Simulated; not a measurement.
Reactions of `NC(S)C=O`.

Calculated with an electronic-structure code (gas phase, PBE0-D4/def2-TZVP geometries, no zero-point term in ΔE). CBS: MP2 limit from def2 TZ/QZ plus the TZ coupled-cluster correction, frozen cores. This one scheme is used for every species. Each species was taken in one conformer, which may not be the lowest.

Task: Order these by ΔE at CCSD(T)/CBS, lowest first. (Best estimate.)
A. `NC(S)C=O` + H–F → `NC(F)S` + `C=O`
B. `NC(S)C=O` + CH₃NH₂ → `CNC=O` + `NCS`
C. `NC(S)C=O` + H–F → `O=CC(F)S` + NH₃
D. `NC(S)C=O` + `S=CS` → `O=CSC=S` + `NCS`

Result: B (-13.5 kcal/mol), D (+0.4 kcal/mol), C (+6.6 kcal/mol), A (+14.1 kcal/mol).

Largest T1 diagnostic: 0.019, for `O=CSC=S`.

Wall times of runs on species here: PBE0-D4/def2-TZVP vibrational analysis (10 runs), 1.2 s to 2.3 min each. They ran on 2 threads of various AMD EPYC and Arm Neoverse processors (where recorded). Some shared hosts; development build.
